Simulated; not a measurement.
Input file:

```yaml
crystal:
  periodic: [false, false, false]
  atoms:
    - {symbol: B, position_ang: [0.000000, 0.000000, 0.760975]}
    - {symbol: N, position_ang: [0.000000, 0.000000, -0.505225]}
    - {symbol: Si, position_ang: [0.000000, 0.000000, -2.188225]}
    - {symbol: H, position_ang: [0.000000, 0.000000, 1.932475]}
basis:
  gaussian: {orbitals: cc-pVDZ}
correlation: {active_space: {window: {electrons: 3, orbitals: 3}}}
scf: {lower_state_search: full}
magnetization: {spin_polarized: true, initial_magnetization: 1}
```

```sh
$ dft run in.yaml --threads 1 --pin off --events-out ev --progress --plain --max-ram 2393MiB
```

Problem. How does this run end?

Solution. Refused. The input was made wrong on purpose (active space on unrestricted orbitals), so the run isn't a sound calculation of what was asked.
```
Error: invalid value for `correlation.active_space`: it starts from restricted Hartree–Fock orbitals; set hamiltonian.xc: hf without magnetization.spin_polarized
```

Time and hardware: the run behind this (4 atoms in its input) lasted 0.03 s of wall time on one thread of Intel Xeon Platinum 8488C. The host was shared with other jobs. The program was a development build.
